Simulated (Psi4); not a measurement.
# [NO2]+ (SMILES O=[N+]=O): wB97M-V/def2-TZVPPD

What is the vertical singlet–triplet gap of [NO2]+ at wB97M-V/def2-TZVPPD? 

Program for the calculation: Psi4 1.11.

1 further run of the same task is left out (set aside as unsound or not needed).

## (1) The molecule

The species is [NO2]+ (3 atoms), meant as a singlet with charge +1. SMILES: `O=[N+]=O`. The coordinates come from a PBE0-D4/def2-TZVP relaxation.

Bond lengths: O1–N2 1.110 Å, N2–O3 1.110 Å. Angles: O1–N2–O3 180.0°.

## (2) The energy at wB97M-V/def2-TZVPPD

no2.xyz

```xyz
3
NO2
O     -0.572980     0.927020    -0.209580
N     -0.000010    -0.000010     0.000000
O      0.572990    -0.927010     0.209580
```

job.py

```python
import psi4

psi4.set_memory(2200000000)
psi4.set_num_threads(1)
psi4.core.set_output_file('psi4.out', False)

with open('no2.xyz') as f:
    atoms = ''.join(f.readlines()[2:])
geom = psi4.geometry('1 1\n' + atoms + 'symmetry c1\nno_reorient\nno_com')

psi4.set_options({
    'puream': True,
    'e_convergence': 1e-09,
    'd_convergence': 1e-08,
    'scf_type': 'pk',
    'dft_radial_points': 99,
    'dft_spherical_points': 590,
})

energy_value, wavefunction = psi4.energy("wb97m-v/def2-TZVPPD", return_wfn=True)
print(f'total energy {energy_value:.8f} hartree = {energy_value * 27.211386:.5f} eV')
```

The run is started by

```bash
$ python job.py
```

psi4.out:

```text
[...]
  Running in c1 symmetry.
[...]
  Nuclear repulsion =   68.664162171166467
[...]
  Multiplicity = 1
[...]
  Nalpha       = 11
  Nbeta        = 11
[...]
    Number of basis functions: 117
[...]
   @RKS iter   1:  -204.63876674424660    4.14491e-01   4.88308e-03 DIIS/ADIIS
[...]
   @RKS iter  10:  -204.76249983678437   -4.57590e-12   1.07421e-09 DIIS
[...]
    Orbital Energies [Eh]
    ---------------------
    Doubly Occupied:
       1A    -19.855012     2A    -19.854977     3A    -15.181563
       4A     -1.853027     5A     -1.741611     6A     -1.124761
       7A     -1.103222     8A     -1.103222     9A     -1.055318
      10A     -0.860130    11A     -0.860130
[...]
  @RKS Final Energy:  -204.76249983678437
   => Energetics <=
    Nuclear Repulsion Energy =             68.6641621711664669
    One-Electron Energy =                -406.7928728405149741
    Two-Electron Energy =                 150.5767459089267959
    DFT Exchange-Correlation Energy =     -17.3030323323273798
    Empirical Dispersion Energy =           0.0000000000000000
    VV10 Nonlocal Energy =                  0.0924972559647094
    Total Energy =                       -204.7624998367843716
[...]
 Multipole Moments:
 ------------------------------------------------------------------------------------
     Multipole            Electronic (a.u.)      Nuclear  (a.u.)        Total (a.u.)
 ------------------------------------------------------------------------------------
 L = 1.  Multiply by 2.5417464519 to convert [e a0] to [Debye]
 Dipole X            :         -0.0000192            0.0000189           -0.0000003
 Dipole Y            :         -0.0000409            0.0000189           -0.0000220
 Dipole Z            :          0.0000030            0.0000000            0.0000030
 Magnitude           :                                                    0.0000222
[...]
```

Standard output:

```text
total energy -204.76249984 hartree = -5571.87142 eV
```

Wall time 38 s (1 thread of Intel Xeon Platinum 8488C (Sapphire Rapids), shared host); peak memory 0.88 GiB.

## (3) The triplet

job.in

```
memory 2200 mb

molecule geom {
  1 3
  O     -0.572980     0.927020    -0.209580
  N     -0.000010    -0.000010     0.000000
  O      0.572990    -0.927010     0.209580
  symmetry c1
}

set basis def2-TZVPPD
set reference uks
set puream true
set e_convergence 1e-09
set d_convergence 1e-08
set scf_type pk
set dft_radial_points 99
set dft_spherical_points 590
set maxiter 100

result = energy('wb97m-v')
```

The run is started by

```bash
$ psi4 -n 1 job.in job.out
```

job.out:

```text
[...]
  Running in c1 symmetry.
[...]
  Nuclear repulsion =   68.664162171166481
[...]
  Multiplicity = 3
[...]
  Nalpha       = 12
  Nbeta        = 10
[...]
    Number of basis functions: 117
[...]
   @UKS iter   1:  -204.47476915462073    5.78489e-01   2.92942e-03 DIIS/ADIIS
[...]
   @UKS iter  14:  -204.53032215691897   -5.22107e-11   2.31159e-09 DIIS
[...]
   @S^2 Observed:                2.004127991E+00
[...]
    Orbital Energies [Eh]
    ---------------------
    Alpha Occupied:
       1A    -19.875540     2A    -19.875535     3A    -15.068466
       4A     -1.852936     5A     -1.752761     6A     -1.146736
       7A     -1.128432     8A     -1.092186     9A     -1.071826
      10A     -0.952904    11A     -0.885344    12A     -0.621933
    Alpha Virtual:
      13A     -0.288875    14A     -0.201061    15A     -0.101454
      16A     -0.100019    17A     -0.085586    18A     -0.058477
      19A     -0.044220    20A     -0.034918    21A     -0.033873
      22A      0.053036    23A      0.058129    24A      0.058163
      25A      0.113517    26A      0.193681    27A      0.215083
[...]
  @UKS Final Energy:  -204.53032215691897
   => Energetics <=
    Nuclear Repulsion Energy =             68.6641621711664811
    One-Electron Energy =                -406.8167109018925203
    Two-Electron Energy =                 150.8941142514150044
    DFT Exchange-Correlation Energy =     -17.3644285969352090
    Empirical Dispersion Energy =           0.0000000000000000
    VV10 Nonlocal Energy =                  0.0925409193272580
    Total Energy =                       -204.5303221569189702
[...]
 Multipole Moments:
 ------------------------------------------------------------------------------------
     Multipole            Electronic (a.u.)      Nuclear  (a.u.)        Total (a.u.)
 ------------------------------------------------------------------------------------
 L = 1.  Multiply by 2.5417464519 to convert [e a0] to [Debye]
 Dipole X            :          0.0000091            0.0000001            0.0000092
 Dipole Y            :          0.0000073           -0.0000000            0.0000073
 Dipole Z            :          0.0000069            0.0000000            0.0000070
 Magnitude           :                                                    0.0000137
[...]
```

Run time: 59 s. Hardware: 1 thread of Intel Xeon Platinum 8488C (Sapphire Rapids), shared host; peak memory 0.88 GiB.

## (4) Summary of results

Level: wB97M-V/def2-TZVPPD.

| quantity | value |
| --- | --- |
| singlet: total energy | -204.76250 Eh |
| singlet: HOMO energy | -23.41 eV |
| singlet: LUMO energy | -8.18 eV |
| singlet: HOMO–LUMO gap | 15.23 eV |
| triplet: total energy | -204.53032 Eh |
| triplet: HOMO energy (highest over α and β) | -16.92 eV |
| triplet: LUMO energy (lowest over α and β) | -14.33 eV |
| triplet: ⟨S²⟩ | 2.004 |
| vertical energy of the triplet above the singlet | 6.318 eV |

At this shape the triplet lies 6.32 eV (610 kJ/mol) above the singlet.
